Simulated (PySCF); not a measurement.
**C2H3ClO (acetyl chloride) at TPSS/cc-pVDZ**

What is the vertical singlet–triplet gap of C2H3ClO (acetyl chloride) at TPSS/cc-pVDZ? Input form: a Python script.

Program for the calculation: PySCF 2.14.0.

1 further run of the same task is left out (set aside as unsound or not needed).

### Step 1. Starting point

C2H3ClO: 7 atoms, total charge 0, spin state singlet. As SMILES, `CC(=O)Cl`. The shape is that of a GFN2-xTB optimisation.

Bond lengths: C1–C2 1.486 Å, C2–O3 1.183 Å, C2–Cl4 1.777 Å, C1–H5 1.087 Å, C1–H6 1.088 Å, C1–H7 1.088 Å. Angles: C1–C2–O3 128.9°, C1–C2–Cl4 111.5°, O3–C2–Cl4 119.6°, C2–C1–H5 109.6°, C2–C1–H6 109.8°, C2–C1–H7 109.6°, H5–C1–H6 110.2°, H5–C1–H7 110.0°, H6–C1–H7 107.7°.

### Step 2. A single-point energy at TPSS/cc-pVDZ

Input file input.py:

```python
from pyscf import gto, dft

mol = gto.M(
    atom='''
C    0.139990   0.665100   0.105970
C    0.019340  -0.813610   0.022090
O    0.681950  -1.643530   0.542210
Cl  -1.330550  -1.297400  -1.028170
H    0.961280   0.926750   0.768770
H   -0.790450   1.089680   0.476020
H    0.318450   1.073010  -0.886890
''',
    charge=0,
    verbose=3,
    basis='cc-pvdz',
    max_memory=1860,
)

ks = dft.RKS(mol, xc='tpss')
ks.conv_tol = 1e-10
ks.grids.level = 5
ks.kernel()
if not ks.converged:
    ks = ks.newton().run(ks.mo_coeff, ks.mo_occ)

e_final = ks.e_tot
print('E = %.10f Eh' % e_final)
```

The run is started by

```sh
$ OMP_NUM_THREADS=1 python input.py
```

The program printed:

```text
converged SCF energy = -613.508096571683
E = -613.5080965717 Eh
```

Run time: 26 s. Hardware: 1 thread of Arm Neoverse V2, shared host; peak memory 0.42 GiB.

### Step 3. The triplet

Input file job.py:

```python
from pyscf import gto, dft

system = gto.M(
    atom='''
C      0.264543     1.256857     0.200254
C      0.036547    -1.537500     0.041744
O      1.288699    -3.105822     1.024628
Cl    -2.514375    -2.451731    -1.942960
H      1.816556     1.751304     1.452765
H     -1.493734     2.059197     0.899547
H      0.601783     2.027695    -1.675979
''',
    max_memory=1860,
    spin=2,
    unit='bohr',
    verbose=3,
    charge=0,
    basis='cc-pvdz',
)

ks = dft.UKS(system, xc='tpss')
ks.conv_tol = 1e-10
ks.grids.level = 5
ks.kernel()
if not ks.converged:
    ks = ks.newton().run(ks.mo_coeff, ks.mo_occ)

energy = ks.e_tot
print(f'total energy: {energy:.8f} hartree')
```

The run is started by

```sh
$ OMP_NUM_THREADS=1 python job.py
```

The program printed:

```text
WARN: HOMO -0.102285435912557 >= LUMO -0.337020956657067

WARN: HOMO 0.0725825731097949 >= LUMO -0.0357658006606809

WARN: HOMO -0.0301248447938565 >= LUMO -0.213921665370297

WARN: HOMO -0.0752296877923144 >= LUMO -0.223839817334877

WARN: HOMO -0.0671190733538518 >= LUMO -0.22830847370177

WARN: HOMO -0.0902902882965004 >= LUMO -0.243902788373803

WARN: HOMO -0.0832660686174815 >= LUMO -0.238989757967503

WARN: HOMO -0.0845074918707169 >= LUMO -0.23874417291154

WARN: HOMO -0.0844152312454418 >= LUMO -0.23875907636037

WARN: HOMO -0.0843502669184848 >= LUMO -0.238628491582698

WARN: HOMO -0.0843941130705721 >= LUMO -0.238667715280796

WARN: HOMO -0.0843905866669377 >= LUMO -0.238661015106534

WARN: HOMO -0.0843902026785948 >= LUMO -0.238661073566399

WARN: HOMO -0.0843899416876601 >= LUMO -0.238661322764848

converged SCF energy = -613.337304108665  <S^2> = 2.0050089  2S+1 = 3.0033374
total energy: -613.33730411 hartree
```

It took 56 s on 1 thread of Arm Neoverse V2, shared host; peak memory 0.46 GiB.

### Step 4. What came out

At TPSS/cc-pVDZ:

| quantity | value |
| --- | --- |
| singlet: total energy | -613.50810 Eh |
| singlet: dipole moment | 2.63 D |
| singlet: HOMO energy | -6.85 eV |
| singlet: LUMO energy | -1.74 eV |
| singlet: HOMO–LUMO gap | 5.11 eV |
| triplet: total energy | -613.33730 Eh |
| triplet: dipole moment | 1.65 D |
| triplet: HOMO energy (highest over α and β) | -2.30 eV |
| triplet: ⟨S²⟩ | 2.005 |
| vertical energy of the triplet above the singlet | 4.647 eV |

In words: At this shape the triplet lies 4.65 eV (448 kJ/mol) above the singlet.
